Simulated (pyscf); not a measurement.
This saddle point was located with ωB97X-D3(BJ)/def2-SVP in PySCF.

```xyz
8

N     -0.6771    -0.6702     1.1308
N      1.5746     0.7124     0.7083
Ga     0.3377    -0.2176    -0.4152
H     -0.2774    -1.3760     1.7479
H     -0.9626     0.1181     1.7102
H      1.8685     1.6856     0.4830
H      1.6250    -1.1981    -0.5630
H     -0.3730     0.4060    -1.6562
```
Charge 0, spin multiplicity 1.

Surface: singlet, charge 0. Lowest wavenumbers (cm⁻¹): 723i, 190, 202, 391, 512.

Task: What reaction is this the transition state of?

Result: H₂N–NH–GaH₂ ⇌ H₂N–GaH–NH₂, a concerted two-bond exchange read from left to right: N–N, Ga–H broken and Ga–N, H–N formed. At CCSD(T)/def2-TZVPP + ΔMP2(QZVPP) it lies +68.0 kcal/mol from the left side and +121.9 kcal/mol from the right (each side as separated species at their lowest minima found). On the reactant side the descent ends in a point that may be a rotor saddle (no frequency run), 4.3 kcal/mol over the lowest minimum found and 78.1 kcal/mol under the saddle at ωB97X-D3(BJ)/def2-TZVP. At ωB97X-D3(BJ)/def2-TZVP the barrier from the zero used here is 82.4 kcal/mol. At the DFT level the same reactants have a lower exit, to •HN–NH₂ + GaH₂• (no saddle counted: cutting one bond costs +69.7 kcal/mol at ωB97M-D3(BJ)/def2-TZVP, against +80.2 kcal/mol here; as CCSD(T) puts this saddle at only +68.0 kcal/mol, the order of the two exits is not settled). This is the saddle that the search found; another between the same sides may lie lower. One closed-shell reference is unstable to symmetry breaking; treat the single-reference values with care. The CCSD(T) − MP2 part came from the unnamed code, without density fitting, on the same reference. The largest closed-shell T1 diagnostic is 0.066, which may signal static correlation. The frozen core leaves the outer d or s,p core shells of the metals and heavy elements correlated in the MP2 and CC values, and def2-TZVPP describes them poorly, which can shift differences by a few kcal/mol. Elements up to Kr have no core potential and no relativistic terms here.
